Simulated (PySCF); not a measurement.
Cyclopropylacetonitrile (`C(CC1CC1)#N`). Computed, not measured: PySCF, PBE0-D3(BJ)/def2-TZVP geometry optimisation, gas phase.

```
atom  x, y, z in Å
N1    -2.6373    1.4857   -1.2794
C2    -2.0069    0.6805   -0.7546
C3    -1.1978   -0.3401   -0.1021
C4     0.2685   -0.2154   -0.4362
C5     1.1155    0.7480    0.3299
C6     1.2764   -0.7269    0.5436
H7    -1.5836   -1.3214   -0.3959
H8    -1.3451   -0.2521    0.9788
H9     0.4988   -0.3397   -1.4882
H10    1.8929    1.2800   -0.2024
H11    0.6350    1.3241    1.1118
H12    0.9085   -1.1473    1.4722
H13    2.1643   -1.2094    0.1563
```

Q: What is the longest distance between nuclei?

A: N1···H13, 5.69 Å; the next longest distance is 5.20 Å.

Q: Work out the bond lengths N1≡C2, C2–C3, C3–H7, C4–C5, C4–C6, C4–H9, C5–C6 in bohr.

A: For N1≡C2 the difference vector is (0.6304, -0.8052, 0.5248) Å, of length 1.1494 Å. 1 bohr = 0.529177 Å. N1≡C2 2.172; C2–C3 2.753; C3–H7 2.068; C4–C5 2.824; C4–C6 2.827; C4–H9 2.049; C5–C6 2.833 bohr.

Q: Give the dihedral angles H7–C3–C4–C5, C5–C4–C6–H12, C4–C5–C6–H12, H9–C4–C5–H10, C2–C3–C4–C6, H9–C4–C5–H11.

A: H7–C3–C4–C5 -155° (antiperiplanar); C5–C4–C6–H12 108° (anticlinal); C4–C5–C6–H12 -108° (anticlinal); H9–C4–C5–H10 1° (synperiplanar); C2–C3–C4–C6 153° (antiperiplanar); H9–C4–C5–H11 145° (anticlinal). Dihedral signs follow IUPAC: positive where, seen along the central bond, the front bond turns clockwise onto the rear one.

Q: What is the repulsion energy of the bare nuclei, Σ ZA·ZB/RAB?

A: 206.82 Eh over 78 pairs, with full nuclear charges and distances in bohr; the largest single term is 19.34 Eh (N1 with C2).

Q: How far apart are these pairs, which share no bond: N1···H10, N1···H11, C3···C5, C4···H7, C5···H12, H7···H10, H10···H11?

A: N1···H10 4.661 Å (5 bonds apart); N1···H11 4.056 Å (5 bonds apart); C3···C5 2.593 Å (2 bonds apart); C4···H7 2.158 Å (2 bonds apart); C5···H12 2.223 Å (2 bonds apart); H7···H10 4.346 Å (4 bonds apart); H10···H11 1.820 Å (2 bonds apart).

Q: Where is the centre of mass (commonest isotopes), and what is the radius of gyration?

A: Mass 81.058 u; centre at (-0.497, 0.258, -0.263) Å; Rg = √(Σ m r²/M) = 1.875 Å. As Ia + Ib + Ic = 2 Σ m r², the three principal moments sum to 570.0 u·Å².

Q: What are the angles C2–C3–C4, C3–C4–C6, C4–C5–C6, C5–C6–H13, C5–C6–H12?

A: From the scalar product of the two bond vectors; for C2–C3–C4 it is -0.8411 Å² over 1.4567 × 1.5090 Å², cos θ = -0.3826. C2–C3–C4 112.5°; C3–C4–C6 118.8°; C4–C5–C6 60.0°; C5–C6–H13 118.4°; C5–C6–H12 117.9°.

Q: Write the matrix of distances between heavy atoms (Å, lower triangle).

A: 
```
N1    0.000
C2    1.149  0.000
C3    2.606  1.457  0.000
C4    3.471  2.466  1.509  0.000
C5    4.149  3.306  2.593  1.494  0.000
C6    4.851  3.801  2.586  1.496  1.499  0.000
```

No PBE0-D3(BJ)/def2-TZVP frequencies stand behind this structure, so it isn't proved a minimum. The numbers are those of one conformer.

Run time: the PBE0-D3(BJ)/def2-TZVP geometry optimisation behind this (13 atoms in its input) needed 2 min of wall time on one thread of Intel Xeon Platinum 8488C, with a peak memory of 0.92 GiB. The host was shared, so the time is rough.
